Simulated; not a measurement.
For Ge (I4₁/amd, No. 141, 2 atoms in the cell; start mp-78; high-pressure phase, here relaxed at zero pressure), PBE (plane waves, PAW) gives:

| Item | Value |
|---|---|
| lattice parameter a | 5.207 Å |
| lattice parameter c | 2.846 Å |

Problem. What does r²SCAN (PAW) give for the same quantities?

Solution. 
- lattice constant a: 5.147 Å (shrinks by 1.2 %)
- lattice parameter c: 2.818 Å (drops by 1.0 %)

Changes are worked out from the printed values.

Unless a cell is named, each level is at its own relaxed cell (PBE 19.29, r²SCAN 18.67 Å³/atom).

Caveats: the relaxation could not lower the start's symmetry, so the cell can be a saddle point above a distorted one (PBE, r²SCAN). The program's density-functional and Hartree–Fock values are scalar-relativistic unless marked +SOC, with PAW data made under PBE.

A start named mp-… is a Materials Project structure, which need not be a measured phase.
